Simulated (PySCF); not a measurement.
**U-r2SCAN/STO-6G run of BNH3 (SMILES B[NH])**

What is the energy change on altering one bond length of BNH3 at U-r2SCAN/STO-6G? The job is set up through a Python script.

Program for the calculation: PySCF 2.14.0.

9 further runs of the same task are left out: 9 set aside as unsound or not needed.

## 1. The molecule

The species is BNH3 (5 atoms), meant as a doublet with charge 0. SMILES: `B[NH]`. Geometry: relaxed at PBE0-D4/def2-TZVP.

Bond lengths: B1–N2 1.329 Å, B1–H3 1.210 Å, B1–H4 1.204 Å, N2–H5 0.999 Å. Angles: B1–N2–H5 163.9°, N2–B1–H3 118.8°, N2–B1–H4 121.2°, H3–B1–H4 119.9°.

## 2. The energy at U-r2SCAN/STO-6G

File input.py:

```python
from pyscf import gto, dft

mol = gto.Mole()
mol.atom = '''
B   -0.310800  -0.370100  -0.091600
N    0.531200   0.655200  -0.019800
H   -0.414800  -1.107400   0.862500
H   -0.964100  -0.573100  -1.081900
H    1.208400   1.321700   0.289300
'''
mol.verbose = 3
mol.max_memory = 1860
mol.basis = 'sto-6g'
mol.spin = 1
mol.build()

calc0 = dft.UKS(mol, xc='r2scan')
calc0.conv_tol = 1e-10
calc0.grids.level = 5
calc0.kernel()
if not calc0.converged:
    calc0 = calc0.newton().run(calc0.mo_coeff, calc0.mo_occ)

e_tot = calc0.e_tot
print('Final energy', e_tot)
```

On the command line:

```
$ OMP_NUM_THREADS=1 python input.py
```

The program printed:

```text
converged SCF energy = -81.0567507387069  <S^2> = 0.76352852  2S+1 = 2.0134831
Final energy -81.05675073870688
```

It took 4.5 s on 1 thread of AMD EPYC 9R14 (Zen 4), shared host; peak memory 0.19 GiB.

## 3. The distorted shape

File run.py:

```python
from pyscf import gto, dft

mol = gto.M(
    atom='''
B     -0.258799    -0.001446    -0.568656
N      0.583201     1.023854    -0.496856
H     -0.414800    -1.107400     0.862500
H     -0.912099    -0.204446    -1.558956
H      1.260401     1.690354    -0.187756
''',
    basis='sto-6g',
    spin=1,
    verbose=3,
    charge=0,
    max_memory=1860,
)

mf = dft.UKS(mol)
mf.xc = 'r2scan'
mf.conv_tol = 1e-10
mf.grids.level = 5
mf.kernel()
if not mf.converged:
    mf = mf.newton().run(mf.mo_coeff, mf.mo_occ)

e_tot = mf.e_tot
print('Final energy', e_tot)
```

On the command line:

```
$ OMP_NUM_THREADS=1 python run.py
```

The program printed:

```text
converged SCF energy = -80.9725732696548  <S^2> = 0.82060474  2S+1 = 2.0694006
Final energy -80.97257326965484
```

Run time: 4.8 s. Hardware: 1 thread of AMD EPYC 9R14 (Zen 4), shared host; peak memory 0.19 GiB.

## 4. Outcome

At U-r2SCAN/STO-6G:

| quantity | value |
| --- | --- |
| first shape: total energy | -81.05675 Eh |
| first shape: dipole moment | 1.82 D |
| first shape: HOMO energy (highest over α and β) | -4.82 eV |
| first shape: LUMO energy (lowest over α and β) | -1.02 eV |
| first shape: ⟨S²⟩ | 0.764 |
| distorted shape: total energy | -80.97257 Eh |
| distorted shape: dipole moment | 1.43 D |
| distorted shape: HOMO energy (highest over α and β) | -4.65 eV |
| distorted shape: LUMO energy (lowest over α and β) | -1.18 eV |
| distorted shape: ⟨S²⟩ | 0.821 |
| energy change with the B1–H3 bond stretched from 1.210 to 1.815 Å | 2.291 eV |

With the B1–H3 bond stretched from 1.210 to 1.815 Å the energy rises by 2.29 eV (221 kJ/mol). The first shape isn't relaxed at this level, so the change isn't measured from a minimum. The minimal basis adds a large error of its own. Mulliken charges (first shape) run from -0.32 on N2 to +0.24 on H5.
